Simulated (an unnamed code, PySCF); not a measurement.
Gas-phase enthalpy of formation at 298 K, by the atomisation route, of CCCCCSC (SMILES; C6H14S). Each molecule is optimised on its own at B3LYP-D3(BJ)/def2-TZVP (unnamed code), one conformer each, not searched for the lowest. Cores are frozen in the correlated levels unless marked. UHF or UKS for open shells. Spin-orbit coupling is left out. Non-relativistic. Basis-set limits of correlation are two-point, X^-3; Hartree-Fock from the larger set. The bracket is a focal-point correction in the basis named. Thermal terms are rigid-rotor harmonic-oscillator values from B3LYP-D3(BJ) frequencies (PySCF) at 298.15 K and 1 atm. 1 Eh = 627.5095 kcal/mol.

```
species  count  E, RI-MP2/CBS(aug-cc-pV(T+d)Z,aug-cc-pV(Q+d)Z)+[CCSD(T)-MP2]/aug-cc-pV(T+d)Z (unnamed code) (Eh)  E, PBE/def2-TZVPD (unnamed code) (Eh)  measured ΔHf at 0 K (kcal/mol)  H(298) - H(0) of the element (kcal/mol)
-------  -----  ------------------------------------------------------------------------------------------  -------------------------------  ------------------------------  ---------------------------------------
CCCCCSC      1                                                                                  -634.52787                       -634.84669                               -                                        -
C atom       6                                                                                   -37.79159                        -37.79605                          169.98                                     0.25
H atom      14                                                                                    -0.49995                         -0.49962                           51.63                                     1.01
S atom       1                                                                                  -397.67698                       -397.93910                           65.66                                     1.05
```

Molecule: zero-point energy 118.85, H(298) - H(0) 6.95 kcal/mol. The route leaves out scalar relativity and anharmonic zero-point terms, the atoms' spin-orbit terms, and in the frozen-core level the core correlation. Atomic data: G2/97 table in ASE.

Measured: -29.1 kcal/mol (CRC Handbook, as tabulated in the package chemicals). This is an older compilation, not checked against later work.

Q: Work out De, D0 and ΔHf at 0 and 298 K at both levels, and their errors against the measured value.

A: 
The atoms' values sum to 1808.36 (0 K) and 16.69 (thermal), in kcal/mol.
- RI-MP2/CBS(aug-cc-pV(T+d)Z,aug-cc-pV(Q+d)Z)+[CCSD(T)-MP2]/aug-cc-pV(T+d)Z: De = 1946.57; D0 = 1946.57 - 118.85 = 1827.72; ΔHf(0 K) = 1808.36 - 1827.72 = -19.36; ΔHf(298 K) = -19.36 + 6.95 - 16.69 = -29.10; error +0.0.
- PBE/def2-TZVPD: De = 1968.25; D0 = 1968.25 - 118.85 = 1849.40; ΔHf(0 K) = 1808.36 - 1849.40 = -41.04; ΔHf(298 K) = -41.04 + 6.95 - 16.69 = -50.78; error -21.7.
